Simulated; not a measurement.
**How far each method lies from UCCSDT(Q) for P₂H⁺, triplet**

Geometry: that of the P2H, doublet, kept fixed.

```yaml
atoms:
  - { symbol: P, position_ang: [0.0000, -0.0767, 0.9739] }
  - { symbol: P, position_ang: [0.0000, 0.0334, -1.0140] }
  - { symbol: H, position_ang: [0.0000, 1.3332, 1.2319] }
```

Basis cc-pVTZ. Only valence electrons are correlated (noble-gas cores frozen), which leaves 10 electrons in 72 orbitals. Prefix R: restricted or restricted open-shell reference; prefix U: unrestricted. Active spaces: valence = (10e, 9o) chosen from the atoms' valence shells.

Full CI isn't at hand for all of this; UCCSDT(Q) serves as the reference, and is uncertain by about the last step of the cluster series. The frozen core follows each run's orbitals, which can shift R against U totals by a few meV.

```
UHF ⟨S²⟩                            : 2.119
⟨S²⟩ of the determinant under UCCSD : 2.025
T1 diagnostic (RCCSD)               : 0.0273
largest doubles amplitude (RCCSD)   : 0.045
T1 diagnostic (UCCSD)               : 0.0241
```

```
                     level  E − E(UCCSDT(Q)) (meV)  share of correlation (%)     wall time
                       RHF                    7543                      0.00             –
                      RMP2                    1445                     80.85             –
                      UMP2                    1492                     80.22             –
                     RCCSD                     423                     94.40             –
                     UCCSD                     416                     94.49             –
                  RCCSD(T)                      75                     99.01          17 s
                  UCCSD(T)                      76                     98.99          46 s
                   BCCD(T)                      74                     99.02          20 s
                    RCCSDT                      23                     99.69             –
                    UCCSDT                      22                     99.71             –
                 RCCSDT(Q)                       2                     99.97   12 s (H100)
    CASSCF (valence space)                    5861                     22.30             –
    NEVPT2 (valence space)                    1415                     81.24         8.5 s
NEVPT4(SD) (valence space)                     225                     97.01    5 s (H100)
    MRCISD (valence space)                     629                     91.66             –
  MRCISD+Q (valence space)                     114                     98.49  5.5 s (H100)
```

The correlation energy at UCCSDT(Q), counted from RHF, is -7.543 eV. That run took 22 s on 2 threads of AMD EPYC 7R13 with a shared H100 80 GB, shared host.

Run but not shown, since their state or frozen core can't be matched to the reference's or they repeat it: UHF.

Times hold each run's SCF and search for its determinant on a shared host, so for small cases they say little of a method's own cost; rows without a card ran on 1 thread of AMD EPYC 7R13.

Natural occupations of CASSCF (valence space) about the gap: 1.990 1.981 1.972 1.933 1.004 0.998 0.062 0.032 0.027; effectively unpaired electrons, Σ n²(2−n)², 2.04.
